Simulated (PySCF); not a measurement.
**Partners of ethylene**

Gas-phase complexes of ethylene, each in one structure from a short search with a few starts, optimised by PBE0-D3(BJ)/def2-SVPD or PBE0-D3(BJ)/def2-TZVPD; other ways of binding may lie lower. Energies in kcal/mol, wB97M-D3(BJ)/def2-TZVPD, counterpoise-corrected (PySCF): interaction is complex less parts frozen as they stand in it, binding adds what it costs to deform them. Contacts are written partner···ethylene; electrostatic, Pauli and orbital are terms of the uncorrected same energy, whose rest is dispersion or correlation.

Frequency runs check only 1 of the 5 structures; these show no clear imaginary mode. 2 further partners within 0.25 kcal/mol of a listed one are not ranked.

Q: Order these partners of ethylene by binding energy, strongest first: chlorine, BeF2, hydrogen sulfide, hydrogen chloride, methane.

A: BeF2 (-8.9), hydrogen chloride (-3.2), chlorine (-2.0), hydrogen sulfide (-1.5), methane (-0.5).
```
          partner  contact  distance (Å)  binding  interaction  electrostatic  Pauli  orbital
             BeF2   Be···C          2.30     -8.9        -14.9          -20.9   24.1    -17.1
hydrogen chloride    H···C          2.37     -3.2         -3.3           -5.2    6.6     -3.6
         chlorine   Cl···C          2.93     -2.0         -2.1           -7.8   12.1     -5.1
 hydrogen sulfide    H···C          2.64     -1.5         -1.6           -2.3    2.8     -1.1
          methane    H···C          2.95     -0.5         -0.5           -0.5    0.7     -0.2
```

Timing: 8 timed runs behind this (inputs of 8 to 12 atoms) took 23 s to 9.6 min of wall time each (median 52 s), on one thread of various Arm Neoverse and Intel Xeon processors. The hosts were shared, so the times are rough.
